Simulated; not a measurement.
Atom: antimony atom, Sb, charge 0, multiplicity 4.

Quantity: ionisation energy (to the triplet state of charge +1; each state is the SCF solution reached for its spin), in eV. Correlated levels leave the core frozen unless marked. UHF or UKS for open shells. Spin-orbit coupling is left out. The frozen core is the preceding noble-gas configuration, with the filled d and f shells of earlier blocks. Past Kr the def2 sets carry scalar-relativistic core potentials. CBS marks a two-point X^-3 extrapolation of the correlation energy; Hartree-Fock from the larger set.

| level | program | ionisation energy (eV) |
|---|---|---|
| HF/def2-SVPD | unnamed code | 8.59 |
| HF/def2-TZVPPD | unnamed code | 8.58 |

Predict the CCSD(T)/CBS(def2-TZVPPD,def2-QZVPPD) result.

9.06 eV, so HF/def2-TZVPPD differs from it by -0.48 eV.
